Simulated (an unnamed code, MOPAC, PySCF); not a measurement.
Complex: H2S (SMILES S) (first 3 atoms) with H2S (SMILES S); geometry from B3LYP-D3(BJ)/def2-TZVP, rigid monomers moved along the line of their centres of mass till S1···H5 is 4.88 Å.
(charge 0, multiplicity 1):
```xyz
6

S     -0.5316    -0.1702    -0.0467
H      0.1357     0.9816    -0.2242
H      0.5117    -0.9104    -0.4554
S      1.9083    -0.6069     5.6577
H      1.2545    -0.5152     4.4831
H      0.8278    -1.0848     6.2949
```

Counterpoise-corrected where a basis set is named; no monomer relaxation. Rows marked so take none.

Correlated levels freeze the cores. CBS(a, b) extrapolates the correlation energy as X⁻³ and adds the Hartree–Fock energy of set b. Rows in 3-21G, 6-311+G**, 6-31G*, LANL2DZ carry no dispersion term and start afresh at each structure (6-31G* with six Cartesian d functions). MP2/6-31G* freezes PySCF's default core. LANL2DZ brings its own core potentials from Na on. The state that AM1, PM3 reach isn't checked.

Codes used: unnamed code (Gaussian basis) for Hartree–Fock, density functionals and correlated methods; MOPAC for AM1, PM3 (differences of heats of formation); PySCF for 3-21G rows, 6-311+G** rows, 6-31G* rows, LANL2DZ rows, the dispersion terms.

Other levels give for the interaction energy: PBE/def2-TZVPPD -0.26; B3LYP/def2-TZVPPD -0.18; B3LYP-D3(BJ)/def2-TZVPPD -0.28; wB97M-V/def2-TZVPPD -0.29; MP2/CBS(aug-cc-pV(T+d)Z, aug-cc-pV(Q+d)Z) + ΔCCSD(T)/aug-cc-pV(T+d)Z -0.30 kcal/mol.

Common cheap choices:

```tsv
level	interaction energy (kcal/mol)	less -0.30 (MP2/CBS(aug-cc-pV(T+d)Z, aug-cc-pV(Q+d)Z) + ΔCCSD(T)/aug-cc-pV(T+d)Z)
AM1	-0.28	0.02
PM3	-0.25	0.05
HF/6-31G* (no counterpoise)	-0.27	0.03
B3LYP/3-21G (no counterpoise)	-0.30	0.00
B3LYP/6-31G*	-0.24	0.05
B3LYP/6-311+G** (no counterpoise)	-0.28	0.02
B3LYP/LANL2DZ (no counterpoise)	-0.30	0.00
MP2/6-31G*	-0.31	-0.01
```

The unnamed code is a quantum-chemistry and plane-wave program.
